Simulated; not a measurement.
The gradient vanishes at this geometry of ethylene.

```xyz
6

C     -0.6672    -0.0407    -0.0045
C      0.6672     0.0406     0.0045
H     -1.2906     0.8366     0.1383
H     -1.1774    -0.9871    -0.1551
H      1.2906    -0.8367    -0.1383
H      1.1774     0.9871     0.1550
```
Charge 0, spin multiplicity 1.

### Question
Minimum or saddle, according to frozen-core CCSD(T)/def2-TZVP, restricted?

### Answer
Minimum. Modes (cm⁻¹): 830, 940, 966, 1044, 1247, 1370 (the lowest ones). No other multiplicity that converged ends lower.
